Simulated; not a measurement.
## HfBe₂: from a trial structure to a relaxed crystal

These are results of DFT PBE, scalar-relativistic, plane waves, PAW, not measurements. Cutoff 420 eV, Γ-centred k mesh, Gaussian smearing, no spin polarisation in the final step.

HfBe₂ was placed on the rutile structure type (P4_2/mnm, No. 136), with Hf in place of Ti, Be in place of O, at a guessed volume.

```yaml
crystal:
  lattice:
    - [5.00895, 0.00000, 0.00000]
    - [0.00000, 5.00895, 0.00000]
    - [0.00000, 0.00000, 3.22627]
  atoms:
    - { symbol: Hf, position: [0.00000, 0.00000, 0.00000] }
    - { symbol: Hf, position: [0.50000, 0.50000, 0.50000] }
    - { symbol: Be, position: [0.30600, 0.30600, 0.00000] }
    - { symbol: Be, position: [0.19400, 0.80600, 0.50000] }
    - { symbol: Be, position: [0.69400, 0.69400, 0.00000] }
    - { symbol: Be, position: [0.80600, 0.19400, 0.50000] }
```

Cell and atoms relax at zero pressure; the relaxation can't lower the symmetry of the start. After a coarse first stage the cell is made exact in the group found at 0.06 Å.

The zero of energy is the elements' standard structures at the same level; no fitted shifts are applied.

**Question.** Describe the relaxed structure.

**Answer.** It keeps P4_2/mnm (No. 136), but not the shape of the type it started on. Conventional cell: a = 4.630 Å, c = 4.818 Å. 

```xyz
6
Lattice="4.6295 0.0000 0.0000 0.0000 4.6295 0.0000 0.0000 0.0000 4.8179" Properties=species:S:1:pos:R:3 pbc="T T T"
Hf    0.0000    0.0000    0.0000
Hf    2.3148    2.3148    2.4089
Be    1.6486    1.6486    0.0000
Be    0.6661    3.9634    2.4089
Be    2.9809    2.9809    0.0000
Be    3.9634    0.6661    2.4089
```

**Question.** What are its volume, energy, density and gap?

**Answer.** The volume per atom is 17.21 Å³ and the density is 6.32 g/cm³. The energy over the elements is 1.12 eV/atom and the gap on the 8×8×8 mesh is 0 eV (a metal).

The final run used a 8×8×8 mesh on its 6-atom cell and 0.10 eV smearing. The k mesh leaves about 4 meV/atom of noise in metals. Spin–orbit coupling is left out. A structure relaxed within its symmetry needn't be a true minimum. The steps took of the order of 80 core-seconds in all.

Cost: 3 runs of about 1.3 core-minutes in all, on Intel Xeon 6975P-C (Granite Rapids) (shared hosts).